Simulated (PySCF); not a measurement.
Gas-phase reaction: 4 NH2 + C4H8 (1-butene) → 3 CH3NH2 + HNC

Method: PySCF energies (xtb for GFN2) plus ideal-gas RRHO corrections (1 bar). S°(298 K) at PBE0/def2-TZVP differs from the NASA 1993 table for C4H8 (1-butene) (-15 J/mol/K); whether the harmonic model or the table's entry is off was not settled. † marks an energy on the PBE0/def2-TZVP geometry and frequencies; other levels use their own. CCSD(T) freezes the core. 6-31G* has spherical d functions here. Open shells (unrestricted): NH2 (multiplicity 2); the rest are closed-shell singlets. GFN2 has no spin-polarisation term. B3LYP is the form with VWN-RPA correlation. CCSD(T) isn't extrapolated to the basis-set limit. The harmonic model lacks anharmonicity and excited electronic states, which grow with temperature; levels with a mode under 35 cm⁻¹ are left out. Internal rotation in C4H8 (1-butene), CH3NH2 is treated as a harmonic vibration of one conformer, which makes the entropy rough.

```
level              ΔE electronic, kJ  ΔH°(298 K), kJ  ΔS°(298 K), J/K  ΔG°(1000 K), kJ
-----------------  -----------------  --------------  ---------------  ---------------
B3LYP/6-31G*                    -647            -596             -148             -438
B3LYP/def2-TZVP†                -636            -587             -145             -432
CCSD(T)/def2-SVP†               -649            -599             -145             -444
GFN2-xTB                       -1032            -985             -151             -822
HF/6-31G*                       -393            -339             -147             -181
M06-2X/def2-TZVP†               -693            -644             -145             -489
PBE/def2-SVP                    -699            -650             -150             -490
PBE0/def2-QZVP†                 -633            -583             -145             -428
PBE0/def2-SVP†                  -663            -614             -145             -458
r2SCAN/def2-TZVP†               -597            -548             -145             -393
LDA/def2-TZVP†                  -818            -769             -145             -614
```
ΔH° is lowest at GFN2-xTB and highest at HF/6-31G*. No reference value is set beside these.
